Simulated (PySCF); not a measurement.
Work out the structure from these simulated measurements.

Formula: C3H7F.

- NMR, other nuclei: isotropic shieldings of nuclei other than C and H, by class: 416 (1 F) ppm [GIAO B3LYP/pcSseg-2]
- XPS: C1s 290.7, C1s 291.0, C1s 293.0, F1s 692.3 eV [ΔSCF SCAN, pcX-2 on the ionised atom, pcseg-1 elsewhere, spin-free X2C]
- Dipole: 1.81 D [B3LYP/pcSseg-2]
- Rotational structure: rotational constants A, B, C: 14.533, 5.175, 4.341 GHz [PBE0-D3(BJ)/def2-SVP]
- 1H NMR: chemical shifts (computed TMS as zero) by class: 4.39 (2 H), 1.59 (2 H), 1.09 (3 H) ppm [GIAO B3LYP/pcSseg-2]
- Couplings: largest of the computed one-bond spin–spin couplings (means over like bonds): 19F–13C -234.5, 13C–1H +152.1 (×2), 13C–1H +133.1 (×3), 13C–1H +130.1 (×2), 13C–13C +39.7, 13C–13C +37.3 Hz [B3LYP/pcJ-1, spin–dipole term left out for some pairs]
- 13C NMR: chemical shifts (computed TMS as zero) by class: 89.4 (1 C), 30.2 (1 C), 12.6 (1 C) ppm [GIAO B3LYP/pcSseg-2]

The electronic properties come from PySCF, for the isolated species, density fitting. Levels stand in brackets. Geometry: PBE0-D3(BJ)/def2-SVP, one conformer, isolated molecule. NMR values are class means; diastereotopic atoms form classes of their own.

Q: Give a SMILES that accounts for the data.

A: Numbering: `[CH3:1][CH2:2][CH2:3][F:4]`. Its formula, C3H7F, gives 0 degrees of unsaturation, so no ring and no π bond. 3 carbons fall into 3 classes; from least to most shielded: sp3 C–F carbon [C3] (89.4 ppm), chain CH2 carbon [C2] (30.2 ppm), methyl carbon [C1] (12.6 ppm). Hydrogen classes from least to most shielded: 2 H on an sp3 C–F carbon, C3 (4.39 ppm), 2 H on a chain CH2 carbon, C2 (1.59 ppm, a mean of values up to 0.5 ppm apart in this geometry), 3 H on a methyl carbon, C1 (1.09 ppm, a mean of values up to 0.8 ppm apart in this geometry). The other shieldings belong to: 416 ppm, alkyl fluorine [F4]. The couplings run between: -234.5 Hz, alkyl fluorine [F4] and sp3 C–F carbon [C3]; +152.1 Hz, sp3 C–F carbon [C3] and its hydrogen (with 1 like pair); +133.1 Hz, methyl carbon [C1] and its hydrogen (with 2 like pairs); +130.1 Hz, chain CH2 carbon [C2] and its hydrogen (with 1 like pair); +39.7 Hz, chain CH2 carbon [C2] and sp3 C–F carbon [C3]; +37.3 Hz, methyl carbon [C1] and chain CH2 carbon [C2]. The core levels belong to: C1s 290.7 eV, methyl carbon [C1]; C1s 291.0 eV, chain CH2 carbon [C2]; C1s 293.0 eV, sp3 C–F carbon [C3]; F1s 692.3 eV, alkyl fluorine [F4]. The optimised geometry has point group C1 and is an asymmetric top. Structure: 1-fluoropropane (`CCCF`). Computed isomers that give other values at the same levels: `CC(C)F` (rotational constant A: 8.785 GHz; this holds for the one conformer computed). The assignments are read from this structure; whether some other isomer fits the data as well wasn't checked.

Conformer computed: `[CH3:1][CH2:2][CH2:3][F:4]`: C1–C2–C3–F4 60°.

Timing: 5 timed runs behind this (inputs of 11 atoms) needed 11 to 22 s of wall time each (median 15 s), on one thread of Arm Neoverse N1 (where recorded). Among them: PBE0-D3(BJ)/def2-SVP geometry optimisation (2 runs), 11 to 15 s each; B3LYP/pcJ-1 indirect spin-spin coupling, 14 s; B3LYP/pcSseg-2 NMR shielding, 22 s. This isn't a like-for-like benchmark. Some hosts were shared with other jobs.
